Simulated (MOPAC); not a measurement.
**PH2 (SMILES [PH2]) at MNDOD**

What is the vertical ionisation energy of PH2 at MNDOD? 

Program for the calculation: MOPAC 23.2.5.

8 further runs of the same task are left out: 8 set aside as unsound or not needed.

## (1) Starting point

The species is PH2 (3 atoms), meant as a doublet with charge 0. As SMILES, `[PH2]`. Geometry: optimised at MNDOD.

Bond lengths: P1–H2 1.365 Å, P1–H3 1.365 Å. Angles: H2–P1–H3 97.6°.

## (2) Vibrational wavenumbers at MNDOD

calc.mop

```
FORCE DOUBLET UHF THERMO(298,398,100) MNDOD AUX(PRECISION=6) T=10M THREADS=1
H2P charge 0

P 0.488685 1 -0.285687 1 0.242163 1
H 0.164344 1 1.039327 1 0.189462 1
H -0.607532 1 -0.765162 1 -0.415143 1
```

The run is started by

```console
$ mopac calc.mop
```

calc.out:

```text
MOPAC v23.2.5
MNDOD CALCULATION RESULTS
[...]
           Empirical Formula: H2 P  =     3 atoms
      MOLECULAR POINT GROUP   :   C2v
[...]
 DIPOLE           X         Y         Z       TOTAL
 POINT-CHG.    -0.842    -0.961     0.000     1.277
 HYBRID         0.861     0.982     0.000     1.306
 SUM            0.019     0.022     0.000     0.029
          GRADIENT NORM =   0.00076
[...]
          ZERO POINT ENERGY       9.483 KCAL/MOL
[...]
 FREQUENCY          1209.42         P 1 -- H 2         +50.0% ( 51.9%)      2.1%
[...]
 FREQUENCY          2698.47         P 1 -- H 3         +50.0% ( 71.2%)     97.8%
[...]
 FREQUENCY          2725.99         P 1 -- H 3         +50.0% ( 70.2%)     98.5%
[...]
   TEMP. (K)   PARTITION FUNCTION   H.O.F.    ENTHALPY  HEAT CAPACITY ENTROPY
                                   KCAL/MOL   CAL/MOLE    CAL/K/MOL  CAL/K/MOL
 298.00  VIB.     0.1003D+01                    10.1330     0.1999     0.0398
         ROT.     0.1317D+03                   888.3052     2.9809    12.6798
         INT.     0.1321D+03                   898.4382     3.1808    12.7196
         TRA.     0.1832D+27                  1480.5087     4.9681    36.4101
         TOT.                       32.064    2378.9469     8.1489    49.1297
 298.00  VIB.     0.1003D+01                    10.1330     0.1999     0.0398
         ROT.     0.1317D+03                   888.3052     2.9809    12.6798
[...]
           FORCE CONSTANT IN CARTESIAN COORDINATES (Millidynes/A)
    ATOM   CHEMICAL       X               Y               Z
   NUMBER   SYMBOL  FORCE CONSTANT  FORCE CONSTANT  FORCE CONSTANT
      1       P        4.590382        4.551114        0.007811
      2       H        4.232781        0.421821        0.002324
      3       H        0.504902        4.149699        0.002324
[...]
 * JOB ENDED NORMALLY *
[...]
```

Wall time 0.06 s (1 thread of AMD EPYC 9R45 (Zen 5), shared host).

## (3) The singlet cation: the energy at MNDOD

input.mop

```
MNDOD CHARGE=1 1SCF DISP AUX(PRECISION=6) T=10M THREADS=1
H2P, MNDOD

P 0.488685 1 -0.285687 1 0.242163 1
H 0.164344 1 1.039327 1 0.189462 1
H -0.607532 1 -0.765162 1 -0.415143 1
```

The run is started by

```console
$ mopac input.mop
```

input.out, cut to the lines that bear on the results:

```text
MOPAC v23.2.5
MNDOD CALCULATION RESULTS
[...]
           Empirical Formula: H2 P  =     3 atoms
      MOLECULAR POINT GROUP   :   C2v
[...]
     SCF FIELD WAS ACHIEVED
[...]
                              SUM =        240.26036 KCAL/MOL = FINAL HEAT OF FORMATION
          TOTAL ENERGY            =       -152.59032 EV
          ELECTRONIC ENERGY       =       -247.20415 EV
          CORE-CORE REPULSION     =         94.61383 EV
          COSMO AREA              =         59.55 SQUARE ANGSTROMS
          COSMO VOLUME            =         42.39 CUBIC ANGSTROMS
          IONIZATION POTENTIAL    =         17.398641 EV
          HOMO LUMO ENERGIES (EV) =        -17.399 -8.911
          NO. OF FILLED LEVELS    =          3
          MOLECULAR WEIGHT        =         32.9896         POINT GROUP:  C2v
[...]
                             CARTESIAN COORDINATES
   1    P        0.488685000    -0.285687000     0.242163000
   2    H        0.164344000     1.039327000     0.189462000
   3    H       -0.607532000    -0.765162000    -0.415143000
           Empirical Formula: H2 P  =     3 atoms
      MOLECULAR POINT GROUP   :   C2v
[...]
              NET ATOMIC CHARGES AND DIPOLE CONTRIBUTIONS
  ATOM NO.   TYPE          CHARGE      No. of ELECS.   s-Pop       p-Pop       d-Pop
    1          P           1.391901        3.6081     1.78269     1.77594     0.04947
    2          H          -0.195951        1.1960     1.19595
    3          H          -0.195950        1.1960     1.19595
 DIPOLE           X         Y         Z       TOTAL
 POINT-CHG.     1.545    -0.920     0.772     1.957
 HYBRID        -1.096     0.652    -0.548     1.388
 SUM            0.449    -0.267     0.225     0.569
[...]
 * JOB ENDED NORMALLY *
[...]
```

Run time: 0.04 s. Hardware: 1 thread of AMD EPYC 9R45 (Zen 5), shared host.

## (4) What came out

At MNDOD:

| quantity | value |
| --- | --- |
| run 2, MNDOD: heat of formation | 32.1 kcal/mol |
| run 2, MNDOD: lowest harmonic wavenumber | 1209 cm⁻¹ |
| run 2, MNDOD: highest harmonic wavenumber | 2726 cm⁻¹ |
| run 2, MNDOD: zero-point energy | 39.7 kJ/mol |
| singlet cation: total energy | -5.60759 Eh |
| singlet cation: HOMO energy | -17.40 eV |
| singlet cation: LUMO energy | -8.91 eV |
| singlet cation: HOMO–LUMO gap | 8.49 eV |
| singlet cation: heat of formation | 240.3 kcal/mol |
| vertical ionisation energy (to the singlet cation) | 9.028 eV |

Removing an electron at fixed nuclei costs 9.03 eV (208 kcal/mol). Only the singlet of the ionised species was computed; a triplet could lie lower. All 3 modes (run 2, MNDOD) are real, so the shape is a minimum at this level.
